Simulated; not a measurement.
**C₂H₃S radical (built from SMILES C#C.[SH]): search for a transition state**

Is there a first-order saddle for this radical addition, which should form C1–S3, and which two structures does it connect?

Program: an electronic-structure code, Gaussian basis. Level of theory: PBE0-D4, def2-SVP first, then def2-TZVP. These are calculated values, not measurements.

90 further runs of the same task are left out: 90 set aside as unsound or not needed.

**1. The starting structure**

The guess: 6 atoms, charge 0, spin multiplicity 2.

Atoms are counted from 1 here; the program's logs count them from 0.

Bond lengths: C1–C2 1.215 Å, C1–H4 1.056 Å, C2–H5 1.052 Å, S3–H6 1.329 Å. Angles: C2–C1–H4 155.5°, C1–C2–H5 165.6°.

Coordinates:

```xyz
6
charge 0, multiplicity 2
C    -0.7407    0.0305    0.0721
C    -0.5163    1.1500   -0.3427
S     1.0796   -1.3807   -0.3397
H    -1.3075   -0.7211    0.5500
H    -0.1011    2.0061   -0.7920
H     1.5861   -1.0848    0.8523
```

Distances that are to change: C1–S3 2.34 Å.

**2. Constrained relaxation of the guess**

Input file hold/in.yaml:

```yaml
crystal:
  periodic: [false, false, false]
  atoms:
    - {symbol: C, position_ang: [-0.740700, 0.030500, 0.072100]}
    - {symbol: C, position_ang: [-0.516300, 1.150000, -0.342700]}
    - {symbol: S, position_ang: [1.079600, -1.380700, -0.339700]}
    - {symbol: H, position_ang: [-1.307500, -0.721100, 0.550000]}
    - {symbol: H, position_ang: [-0.101100, 2.006100, -0.792000]}
    - {symbol: H, position_ang: [1.586100, -1.084800, 0.852300]}
basis:
  gaussian: {orbitals: def2-SVP}
magnetization: {spin_polarized: true, initial_magnetization: 1}
hamiltonian: {xc: pbe0, dispersion: d4}
relax: {f_tol: 0.08, max_steps: 120, escape_saddle: false, constraints: [{distance: [0, 2]}]}
```

The run is started by

```
$ dft run in.yaml --threads 2 --pin off --events-out ev --progress --plain --max-ram 4352MiB
```

The runs that follow: A starting Hessian; Saddle search in the small basis; Saddle search in triple zeta; Checking the order of the point; Relaxing after a step of 0.30 Å one way along the mode; Relaxing after a step of 0.30 Å the other way along the mode.

What does the calculation give? Wanted: imaginary mode; barrier from the start side; barrier from the end side; energy of the step; pairs that change; zero-point energy at the saddle.

The runs gave:

| quantity | value |
| --- | --- |
| imaginary mode | 259i cm⁻¹ |
| barrier from the start side | 3.6 kJ/mol |
| barrier from the end side | 75.3 kJ/mol |
| energy of the step | -71.7 kJ/mol |
| pairs that change | C1–S3 formed |
| zero-point energy at the saddle | 0.946 eV |

The point has a single imaginary mode (259i cm⁻¹), as a transition state must. Going downhill both ways gives the intended start and end. At PBE0-D4/def2-TZVP the electronic barrier is 3.6 kJ/mol, about 1 kT at 298 K, and the step runs 71.7 kJ/mol downhill. A step off the saddle overshot and began above it in energy, so the link to its end is likely but not proven. Lower complexes than these ends may exist.

Timing: 98 of the runs behind this (inputs of 2 to 6 atoms) took 0.15 to 33 s of wall time each (median 2 s), on 2 threads of Intel Xeon 6975P-C. Among them: PBE0-D4/def2-TZVP relaxation (2 runs, 2 to 4 atoms), 0.7 to 1.2 s each; PBE0-D4/def2-SVP (2 runs, 6 atoms), 6.5 to 18 s each; PBE0-D4/def2-TZVP (2 runs, 6 atoms), 16 to 30 s each; PBE0-D4/def2-TZVP vibrational analysis (5 runs, 2 to 6 atoms), 1.6 to 33 s each. Each time covers all that its run computed. The hosts were shared, so the times are rough. The program was a development build.
